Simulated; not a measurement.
# Which is lower?

The two ends of one reaction step of C₂H₃Cl₂F, singlet (PBE0-D4/def2-TZVP).

A:

```json
{"atom": "F1", "x (Å)": "-1.0060", "y (Å)": "-0.9337", "z (Å)": "-1.0733"}
{"atom": "C2", "x (Å)": "0.0637", "y (Å)": "-0.6807", "z (Å)": "-0.2840"}
{"atom": "H3", "x (Å)": "0.9724", "y (Å)": "-0.8274", "z (Å)": "-0.8686"}
{"atom": "Cl4", "x (Å)": "0.0962", "y (Å)": "-1.8643", "z (Å)": "1.0442"}
{"atom": "C5", "x (Å)": "-0.0277", "y (Å)": "0.6996", "z (Å)": "0.3112"}
{"atom": "Cl6", "x (Å)": "0.0976", "y (Å)": "1.9293", "z (Å)": "-0.9611"}
{"atom": "H7", "x (Å)": "0.7878", "y (Å)": "0.8550", "z (Å)": "1.0141"}
{"atom": "H8", "x (Å)": "-0.9841", "y (Å)": "0.8223", "z (Å)": "0.8176"}
```

B:

```
8
angstrom
F -2.3985 -0.3001 -0.4308
C 0.7546 -0.5395 -0.0953
H 0.9750 -0.7819 -1.1272
Cl 0.7483 -1.8708 0.9785
C 0.5264 0.6996 0.3247
Cl 0.5650 2.0350 -0.7432
H 0.3225 0.9440 1.3595
H -1.4932 -0.1862 -0.2662
```

Computed with an electronic-structure code (basis: def2-TZVPP); correlated methods freeze the cores. B3LYP uses VWN-RPA correlation.

(1) Which structure is lower at CCSD(T), and by how much? (To be estimated.)

No T1 diagnostic of these runs exceeds 0.011.

Results:

(1) Computed: A, by 14.11 kcal/mol (electronic energy, against the other). By their contacts, A is C₂H₃Cl₂F (FC(Cl)CCl) and B is a complex of C₂H₂Cl₂ (ClC=CCl) + HF.

All methods give the same order:

| method | E(B) − E(A) (kcal/mol) |
| --- | --- |
| SPW92 | 19.51 |
| PBE-D4 | 13.88 |
| BLYP-D4 | 10.97 |
| r2SCAN-D4 | 16.49 |
| B97M-V | 16.42 |
| PBE0-D4 | 16.75 |
| B3LYP-D4 | 13.72 |
| r2SCAN0-D4 | 18.08 |
| BHLYP-D4 | 17.38 |
| CAM-B3LYP-D4 | 16.88 |
| wB97X-V | 19.23 |
| wB97M-V | 16.80 |
| B2PLYP | 13.88 |
| PBE-QIDH | 17.51 |
| RPA on PBE | 15.04 |
| HF | 18.52 |
| MP2 | 13.11 |
| CCSD | 15.15 |
| CCSD(T) | 14.11 |

For scale, one of the runs: CCSD(T)/def2-TZVPP, 219 basis functions (an equivalent command: `dft run in.yaml --threads 4`). The run took 77 s on 4 CPU threads (shared host), with 3.4 GiB of host memory at its peak.
